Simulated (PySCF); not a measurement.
# C3H2O (2-cyclopropen-1-one): r2SCAN/ccECP-aug-cc-pVDZ (core potential)

What is the vertical singlet–triplet gap of C3H2O (2-cyclopropen-1-one) at r2SCAN/ccECP-aug-cc-pVDZ (core potential)? 

The results are computed with PySCF 2.14.0.

## (1) The molecule

The species is C3H2O (6 atoms), meant as a singlet with charge 0. As SMILES, `O=c1cc1`. The shape is that of a GFN2-xTB optimisation.

Bond lengths: O1–C2 1.189 Å, C2–C3 1.431 Å, C2–C4 1.431 Å, C3–C4 1.349 Å, C3–H5 1.067 Å, C4–H6 1.067 Å. Angles: O1–C2–C3 151.9°, O1–C2–C4 151.8°, C3–C2–C4 56.2°, C2–C3–C4 61.9°, C2–C4–C3 61.9°, C2–C3–H5 153.3°, C4–C3–H5 144.8°, C2–C4–H6 153.3°, C3–C4–H6 144.8°.

## (2) The energy at r2SCAN/ccECP-aug-cc-pVDZ (core potential)

Input file run.py:

```python
from pyscf import gto, dft

mol = gto.M(
    atom='''
O     -0.037058    -3.501228     1.602620
C     -0.014419    -1.457773     0.667546
C      1.121912     0.443821    -0.883617
C     -1.107039     0.978198     0.232871
H      2.573883     1.156097    -2.089338
H     -2.537260     2.380885     0.469937
''',
    unit='bohr',
    max_memory=1860,
    ecp={'O': 'ccecp', 'C': 'ccecp', 'H': 'ccecp'},
    charge=0,
    spin=0,
    verbose=3,
    basis='ccecp-aug-cc-pvdz',
)

ks = dft.RKS(mol)
ks.xc = 'r2scan'
ks.conv_tol = 1e-10
ks.grids.level = 4
ks.kernel()
if not ks.converged:
    ks = ks.newton().run(ks.mo_coeff, ks.mo_occ)

etot = ks.e_tot
print('E(%s) = %.9f' % ('R2SCAN', etot))
```

Command:

```sh
OMP_NUM_THREADS=1 python run.py
```

The log of the run:

```text
converged SCF energy = -34.1218163827313
E(R2SCAN) = -34.121816383
```

Wall time 32 s (1 thread of Arm Neoverse V1, shared host); peak memory 0.58 GiB.

## (3) The triplet, same level

Input file geometry.xyz:

```xyz
6
C3H2O
O     -0.019610    -1.852770     0.848070
C     -0.007630    -0.771420     0.353250
C      0.593690     0.234860    -0.467590
C     -0.585820     0.517640     0.123230
H      1.362040     0.611780    -1.105630
H     -1.342660     1.259910     0.248680
```

Input file calc.py:

```python
from pyscf import gto, dft

mol = gto.M(
    atom='geometry.xyz',
    basis='ccecp-aug-cc-pvdz',
    charge=0,
    max_memory=1860,
    verbose=3,
    ecp={'O': 'ccecp', 'C': 'ccecp', 'H': 'ccecp'},
    spin=2,
)

ks = dft.UKS(mol, xc='r2scan')
ks.grids.level = 4
ks.conv_tol = 1e-10
ks.kernel()
if not ks.converged:
    ks = ks.newton().run(ks.mo_coeff, ks.mo_occ)

energy = ks.e_tot
print('E = %.10f Eh' % energy)
```

Command:

```sh
OMP_NUM_THREADS=1 python calc.py
```

The log of the run:

```text
WARN: HOMO -0.144122558821128 >= LUMO -0.354506607762091

WARN: HOMO -0.0291641260660325 >= LUMO -0.137982245911557

WARN: HOMO -0.0765158992658044 >= LUMO -0.214538180485441

WARN: HOMO -0.102958931698233 >= LUMO -0.218343803577788

WARN: HOMO -0.0998944770470587 >= LUMO -0.222142671764815

WARN: HOMO -0.0994950450736682 >= LUMO -0.215514770268017

WARN: HOMO -0.0994881022730882 >= LUMO -0.214867866231424

WARN: HOMO -0.0996548552310845 >= LUMO -0.214709398118391

WARN: HOMO -0.0996334610882743 >= LUMO -0.214673624911128

WARN: HOMO -0.0996265644426857 >= LUMO -0.214667677479201

WARN: HOMO -0.0996247135952113 >= LUMO -0.214665884586342

WARN: HOMO -0.0996320563667372 >= LUMO -0.214671878554789

WARN: HOMO -0.0996310697419105 >= LUMO -0.214671291055015

WARN: HOMO -0.0996310745905689 >= LUMO -0.21467154105021

converged SCF energy = -33.9948795572955  <S^2> = 2.0288444  2S+1 = 3.0191684
E = -33.9948795573 Eh
```

Run time: 64 s. Hardware: 1 thread of Arm Neoverse V1, shared host; peak memory 0.6 GiB.

## (4) Results

At r2SCAN/ccECP-aug-cc-pVDZ (core potential):

```
                                        quantity         value
                           singlet: total energy  -34.12182 Eh
                          singlet: dipole moment        4.11 D
                            singlet: HOMO energy      -5.81 eV
                            singlet: LUMO energy      -2.05 eV
                          singlet: HOMO–LUMO gap       3.76 eV
                           triplet: total energy  -33.99488 Eh
                          triplet: dipole moment        1.15 D
     triplet: HOMO energy (highest over α and β)      -2.71 eV
                                   triplet: ⟨S²⟩         2.029
vertical energy of the triplet above the singlet      3.454 eV
```

At this shape the triplet lies 3.45 eV (80 kcal/mol) above the singlet. Mulliken charges (triplet) run from -0.61 on H5 to +0.50 on C4; in a basis this large or diffuse they mean little.
